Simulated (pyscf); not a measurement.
One four-centre exchange on the singlet surface with elements of a group swapped. ωB97M-D3(BJ)/def2-TZVP, kcal/mol, from the separated reactants. PySCF, gas phase, ωB97X-D3(BJ)/def2-SVP geometries.

```csv
step,barrier,reaction energy,imaginary mode (i cm⁻¹)
HO–B(F)–F + BH₃ → H₂B–O–B(F)–F + H₂,12.9,-24.5,1402
HO–B(Cl)–Cl + BH₃ → H₂B–O–B(Cl)–Cl + H₂,13.2,-22.7,1417
```

Row 1: On the reactant side the descent ends in an adduct with a B–O contact, 8.5 kcal/mol under the separated species and 21.9 kcal/mol under the saddle at ωB97X-D3(BJ)/def2-TZVP. Row 2: On the reactant side the descent ends in an adduct with a B–O contact, 8.6 kcal/mol under the separated species and 22.2 kcal/mol under the saddle at ωB97X-D3(BJ)/def2-TZVP. Each row is the saddle that its search found.
